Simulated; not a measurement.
Program: an electronic-structure code.

The input (input.yaml):

```yaml
crystal:
  periodic: [false, false, false]
  atoms:
    - { symbol: "N", position_ang: [-1.321923, -0.361809, 0.320316] }
    - { symbol: C, position_ang: [-0.135054, 0.03704, 0.373397] }
    - { symbol: F, position_ang: [0.467148, 0.500067, 1.460925] }
    - { symbol: C, position_ang: [0.743125, 0.022845, -0.845136] }
    - { symbol: O, position_ang: [1.881283, 0.394381, -0.834807] }
    - { symbol: H, position_ang: [-1.792245, -0.291826, 1.227556] }
    - { symbol: H, position_ang: [0.218866, -0.368698, -1.747951] }
basis:
  gaussian: { orbitals: def2-SVP }
hamiltonian:
  xc: pbe0
neb:
  order_check: false
  images: 9
  f_tol: 0.2
  max_iterations: 8
  initial_path: idpp
  final_atoms:
    - { symbol: "N", position: [-1.3625598, -0.37903867, 0.2922236] }
    - { symbol: C, position: [-0.17908927, 0.01534389, 0.34509467] }
    - { symbol: F, position: [0.42258888, 0.4781055, 1.45016311] }
    - { symbol: C, position: [0.76722719, 0.03424566, -0.83088108] }
    - { symbol: O, position: [0.45390042, -0.33036072, -1.92494324] }
    - { symbol: H, position: [-1.82649353, -0.30714749, 1.20261497] }
    - { symbol: H, position: [1.78562611, 0.42085182, -0.57997203] }
```

Run as:

```bash
$ dft run input.yaml --threads 1 --pin off --max-ram 2048MiB --backend cpu --events-out ev --progress --plain --runs-dir out
```

Does this input run?

The program refused the input.

```
Error: 7 input errors — fix all and re-run
  1. invalid value for `neb.final_atoms`: atom 0 takes position alone, and under basis.gaussian position_ang alone
  2. invalid value for `neb.final_atoms`: atom 1 takes position alone, and under basis.gaussian position_ang alone
  3. invalid value for `neb.final_atoms`: atom 2 takes position alone, and under basis.gaussian position_ang alone
  4. invalid value for `neb.final_atoms`: atom 3 takes position alone, and under basis.gaussian position_ang alone
  5. invalid value for `neb.final_atoms`: atom 4 takes position alone, and under basis.gaussian position_ang alone
  6. invalid value for `neb.final_atoms`: atom 5 takes position alone, and under basis.gaussian position_ang alone
  7. invalid value for `neb.final_atoms`: atom 6 takes position alone, and under basis.gaussian position_ang alone
```

The PBE0/def2-SVP path search behind this (7 atoms in its input) lasted 0.01 s of wall time on one thread of Intel Xeon 6975P-C (Granite Rapids). The host was shared with other jobs. The program was a development build.
